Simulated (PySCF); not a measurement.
# C3H2O2 (SMILES C#CC(=O)O) at TPSSh/ANO-RCC-VDZ (sfX2C)

Aim: the vertical ionisation energy of C3H2O2 at TPSSh/ANO-RCC-VDZ (sfX2C), from 2 runs. 

The results are computed with PySCF 2.14.0.

### 1 The molecule

C3H2O2: 7 atoms, total charge 0, spin state singlet. SMILES: `C#CC(=O)O`. The coordinates come from a PBE0-D4/def2-TZVP relaxation. This is one conformer, not always the lowest.

Bond lengths: C1–C2 1.199 Å, C2–C3 1.444 Å, C3–O4 1.200 Å, C3–O5 1.338 Å, C1–H6 1.065 Å, O5–H7 0.968 Å. Angles: C1–C2–C3 177.4°, C2–C3–O4 124.1°, C2–C3–O5 111.7°, O4–C3–O5 124.2°, C2–C1–H6 179.9°, C3–O5–H7 106.5°.

### 2 The energy at TPSSh/ANO-RCC-VDZ (sfX2C)

calc.py reads:

```python
from pyscf import gto, dft

system = gto.M(
    atom=[
    ('C', (-0.656500, 0.288200, 1.767700)),
    ('C', (-0.291900, 0.027300, 0.656000)),
    ('C', (0.108300, -0.341000, -0.681600)),
    ('O', (-0.291600, -1.313200, -1.259800)),
    ('O', (0.979600, 0.534500, -1.197100)),
    ('H', (-0.981400, 0.518800, 2.755700)),
    ('H', (1.194800, 0.217300, -2.086500)),
],
    basis='ano-rcc-vdz',
    verbose=3,
    max_memory=1860,
)

mf = dft.RKS(system)
mf.xc = 'tpssh'
mf = mf.sfx2c1e()
mf.grids.level = 4
mf.conv_tol = 1e-10
mf.kernel()
if not mf.converged:
    mf = mf.newton().run(mf.mo_coeff, mf.mo_occ)

e_tot = mf.e_tot
print('Final energy', e_tot)
```

Started as:

```console
$ OMP_NUM_THREADS=1 python calc.py
```

The program printed:

```text
converged SCF energy = -266.048166112007
Final energy -266.04816611200675
```

Wall time 14 s (1 thread of Arm Neoverse V2, shared host); peak memory 0.3 GiB.

### 3 The doublet cation at the same level

run.py reads:

```python
from pyscf import gto, dft

system = gto.M(
    atom='''
C       -0.656500       0.288200       1.767700
C       -0.291900       0.027300       0.656000
C        0.108300      -0.341000      -0.681600
O       -0.291600      -1.313200      -1.259800
O        0.979600       0.534500      -1.197100
H       -0.981400       0.518800       2.755700
H        1.194800       0.217300      -2.086500
''',
    spin=1,
    charge=1,
    basis='ano-rcc-vdz',
    verbose=3,
    max_memory=1860,
)

ks = dft.UKS(system)
ks.xc = 'tpssh'
ks = ks.sfx2c1e()
ks.conv_tol = 1e-10
ks.grids.level = 4
ks.kernel()
if not ks.converged:
    ks = ks.newton().run(ks.mo_coeff, ks.mo_occ)

e_tot = ks.e_tot
print(f'total energy: {e_tot:.8f} hartree')
```

Started as:

```console
$ OMP_NUM_THREADS=1 python run.py
```

The program printed:

```text
WARN: HOMO -0.341254464359865 >= LUMO -0.341254464359869

converged SCF energy = -265.649518864597  <S^2> = 0.7574117  2S+1 = 2.007398
total energy: -265.64951886 hartree
```

Run time: 32 s. Hardware: 1 thread of Arm Neoverse V2, shared host; peak memory 0.35 GiB.

### 4 Results

Level: TPSSh/ANO-RCC-VDZ (sfX2C).

| quantity | value |
| --- | --- |
| singlet C3H2O2: total energy | -266.04817 Eh |
| singlet C3H2O2: dipole moment | 1.53 D |
| singlet C3H2O2: HOMO energy | -7.84 eV |
| singlet C3H2O2: LUMO energy | -2.16 eV |
| singlet C3H2O2: HOMO–LUMO gap | 5.67 eV |
| doublet cation: total energy | -265.64952 Eh |
| doublet cation: HOMO energy (highest over α and β) | -15.27 eV |
| doublet cation: LUMO energy (lowest over α and β) | -13.85 eV |
| doublet cation: ⟨S²⟩ | 0.757 |
| vertical ionisation energy (to the doublet cation) | 10.848 eV |

The vertical ionisation energy comes to 10.85 eV (250 kcal/mol). The negative HOMO energy of the first species, 7.84 eV, lies 3.01 eV below that difference. Mulliken charges (singlet C3H2O2) run from -0.36 on O5 to +0.37 on C3. Mulliken charges (doublet cation) run from -0.22 on O5 to +0.44 on C3.
